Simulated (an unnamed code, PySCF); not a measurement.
Molecule: C2H5O2Si, net charge 0, doublet state. SMILES: [CH2]C(=O)O[SiH3]
Geometry from a B3LYP-D3(BJ)/def2-TZVP (unnamed code) optimisation:
```xyz
10

C      2.2595     0.3091    -0.1472
C      0.9285    -0.1489     0.1501
O      0.6733    -1.1012     0.8671
O     -0.0494     0.5784    -0.4435
Si    -1.6640     0.1486    -0.1788
H      3.0923    -0.2200     0.2894
H      2.4224     1.1602    -0.7905
H     -1.9281    -1.2122    -0.6830
H     -2.0041     0.2648     1.2518
H     -2.4062     1.1480    -0.9708
```
Charge 0, spin multiplicity 2.

Wanted: enthalpy of formation at 298 K, in kcal/mol. Terms: frozen cores in correlated levels; non-relativistic; six Cartesian d functions in 6-31G* and its kin unless marked 5d; UHF or UKS for open shells; dispersion terms only where a functional's name holds one; no spin-orbit coupling. CBS(X,Y): correlation extrapolated as X^-3; Hartree-Fock from the larger set. First-principles rows: single points at B3LYP-D3(BJ) geometries (unnamed code), with unscaled harmonic terms from B3LYP/6-31G* (unnamed code) at its own minima, enthalpies of formation by atomisation with measured atoms.

| species | coefficient | E at M06-2X/6-31G* (5d) (PySCF), Eh | E at PBE/def2-TZVPD (unnamed code), Eh | H(298 K) - E, kcal/mol |
|---|---|---|---|---|
| [CH2]C(=O)O[SiH3] | +1 | -518.99678 | -518.84113 | 44.77 |
| C atom | -2 | -37.82757 | -37.79605 | - |
| H atom | -5 | -0.49667 | -0.49962 | - |
| O atom | -2 | -75.03133 | -75.01069 | - |
| Si atom | -1 | -289.32340 | -289.22297 | - |

The atoms take no thermal term, since their enthalpies of formation at 0 K are used: the result is the sum of coefficient times E, plus the molecule's thermal term, plus number times (enthalpy of formation minus H(298) - H(0)) over the atoms. Measured values of the atoms (G2/97 table in ASE), kcal/mol:

```tsv
atom	number	enthalpy of formation of the gas at 0 K	H(298) - H(0) of the element's standard state
C	2	169.98	0.25
H	5	51.63	1.01
O	2	58.99	1.04
Si	1	106.60	0.76
```

Coupled cluster (unnamed code) is a level with limits of its own, used here on species with T1 under 0.025 (0.045 for open shells) and stable references: CCSD(T)/CBS(cc-pV(T+d)Z,cc-pV(Q+d)Z). Value to compare with, CCSD(T)/CBS(cc-pV(T+d)Z,cc-pV(Q+d)Z) (unnamed code): -67.4 kcal/mol. 1 Eh = 627.5095 kcal/mol.

Task: Work the quantity out at each level, and compare with CCSD(T)/CBS(cc-pV(T+d)Z,cc-pV(Q+d)Z) (unnamed code).

Result: 
- M06-2X/6-31G* (5d): the sum of coefficient times E is -1.47223 Eh, or -923.84 kcal/mol; the thermal terms add 44.77; the atoms' measured terms add 814.30. Result: -64.8 kcal/mol. Its difference against CCSD(T)/CBS(cc-pV(T+d)Z,cc-pV(Q+d)Z) (unnamed code) is 2.6 kcal/mol.
- PBE/def2-TZVPD: the sum of coefficient times E is -1.50658 Eh, or -945.39 kcal/mol; the thermal terms add 44.77; the atoms' measured terms add 814.30. Result: -86.3 kcal/mol. Its difference against CCSD(T)/CBS(cc-pV(T+d)Z,cc-pV(Q+d)Z) (unnamed code) is -18.9 kcal/mol.
